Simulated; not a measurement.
Input file:

```yaml
crystal:
  periodic: [false, false, false]
  atoms:
    - {symbol: Si, position_ang: [0.000000, -0.076044, 0.528874]}
    - {symbol: C, position_ang: [0.000000, 0.083409, -1.304111]}
    - {symbol: H, position_ang: [0.000000, 1.125018, 0.803233]}
basis:
  gaussian: {orbitals: 6-31G}
magnetization: {spin_polarized: false, initial_magnetization: 3}
correlation: {method: fic_mrcisd_q_relaxed, electrons: all, active_space: {window: {electrons: 3, orbitals: 5}}}
```

```sh
$ dft run in.yaml --threads 1 --pin off --events-out ev --progress --plain --max-ram 2393MiB
```

The program prints:

```
299 factors; integrals over basis functions are off by at most 1.4e-4 eV
mean field evaluation 1: about -8898.9375 eV, gradient 8.2e0 eV
mean field evaluation 2: about -8898.9406 eV, gradient 8.2e0 eV
mean field evaluation 4: about -8899.8183 eV, gradient 2.8e0 eV
mean field evaluation 8: about -8900.1823 eV, gradient 2.1e0 eV
mean field evaluation 16: about -8900.5317 eV, gradient 1.4e-6 eV
mean field evaluation 32: about -8900.5317 eV, gradient 3.3e-2 eV
mean field evaluation 64: about -8898.6133 eV, gradient 7.0e-4 eV
mean field -8900.53168580 eV, -327.0885064560 hartree, gradient 1.8e-6 eV, S^2 3.750000; 8 other end points of the search recorded, 0 dependent functions left out
reference -8900.53168580 eV, -327.0885064560 hartree; 12, 9 occupied and 12, 15 virtual orbitals, 299 factors
state -8900.66252634 eV, -327.0933147571 hartree
contracted CI cycle   1: correlation 0.00000000 eV, 0.0000000000 hartree, residual 1.18e1 eV
contracted CI cycle   2: correlation -2.22868610 eV, -0.0819027034 hartree, residual 2.94e0 eV
contracted CI cycle   3: correlation -2.42710734 eV, -0.0891945498 hartree, residual 1.26e0 eV
contracted CI cycle   4: correlation -2.48027630 eV, -0.0911484727 hartree, residual 7.23e-1 eV
contracted CI cycle   5: correlation -2.49624335 eV, -0.0917352511 hartree, residual 4.16e-1 eV
contracted CI cycle   6: correlation -2.50089777 eV, -0.0919062977 hartree, residual 2.00e-1 eV
contracted CI cycle   7: correlation -2.50198941 eV, -0.0919464149 hartree, residual 9.84e-2 eV
contracted CI cycle   8: correlation -2.50223261 eV, -0.0919553524 hartree, residual 4.39e-2 eV
contracted CI cycle   9: correlation -2.50227600 eV, -0.0919569469 hartree, residual 1.59e-2 eV
contracted CI cycle  10: correlation -2.50228327 eV, -0.0919572142 hartree, residual 8.15e-3 eV
contracted CI cycle  11: correlation -2.50228499 eV, -0.0919572774 hartree, residual 3.92e-3 eV
contracted CI cycle  12: correlation -2.50228537 eV, -0.0919572914 hartree, residual 1.89e-3 eV
contracted CI cycle  13: correlation -2.50228546 eV, -0.0919572946 hartree, residual 9.33e-4 eV
state -8900.66252634 eV, -327.0933147571 hartree; corrected -8903.41222986 eV, -327.1943644977 hartree
Total energy: -8903.41222986 eV, -327.1943644977 hartree
```

Natural occupations: 1.0000 0.9958 0.9958 0.0042 0.0042.

Ran on 1 thread of AMD EPYC 9R14, shared host: 1.1 s wall, 0.11 GiB peak host memory.
